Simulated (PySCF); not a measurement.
Assignment exercise: C$_{3}$H$_{5}$NO

Atoms are numbered as in `[CH3:1][C@H:2]([OH:3])[C:4]#[N:5]`. Each H is labelled by its parent atom.

[PySCF: geometry from PBE0-D3(BJ)/def2-SVP; σ from GIAO-PBE0/pcSseg-1; J couplings at B3LYP/pcJ-1 (spin–dipole term only in couplings to heteroatoms); gas phase; no relativistic terms; one computed conformer; equivalent nuclei averaged]

Referencing at the same level of theory: 13C, 1H against TMS.

Question: Assign these signals to the numbered atoms. 13C{1H} NMR (computed): δ 125.3, 58.3, 25.3.

Answer: 
125.3 → C4, nitrile carbon: typical of a nitrile
58.3 → C2, sp3 CH bonded to O, α to a nitrile: pulled downfield by the heteroatom
25.3 → C1, methyl carbon: aliphatic region, no heteroatom directly attached

Question: Assign these signals to the numbered atoms. 1H NMR (500 MHz, computed): δ 4.11 (q, J = 7.7 Hz, 1H), 1.43 (d, J = 7.7 Hz, 3H), 0.26 (br s, 1H).

Answer: 
4.11 → H(C2), hydrogen on an sp3 CH bonded to O, α to a nitrile: its carbon carries O, which withdraws density
1.43 → H(C1), hydrogen on a methyl carbon
0.26 → H(O3), hydrogen on an alcohol oxygen: labile proton, position sensitive to the medium

OH and NH positions are those of a molecule without intermolecular hydrogen bonds; in solution they move with solvent, concentration and temperature, and exchange usually removes their couplings. Splittings below 1 Hz are ignored in the labels, and close J values are merged. Unscaled 3J(H,H) at this level run about 10 % above measured values. Shifts are as computed. Against solution values, carbons near 30 ppm lie about +2 ppm off and those near 130 ppm about +5 ppm. Of 1211 compounds with measured shifts, 218 miss one by over three times the rms of a fit or turn the order of signals round; such compounds aren't used in these exercises. Couplings to exchangeable protons are dropped.

Wall times with 10 atoms in the input: PBE0/pcSseg-1 NMR shielding, 9.8 s; B3LYP/pcJ-1 indirect spin-spin coupling, 15 s. They ran on one thread of Arm Neoverse V1. Each time covers all that its run computed. The hosts were shared with other jobs, which can slow a run.
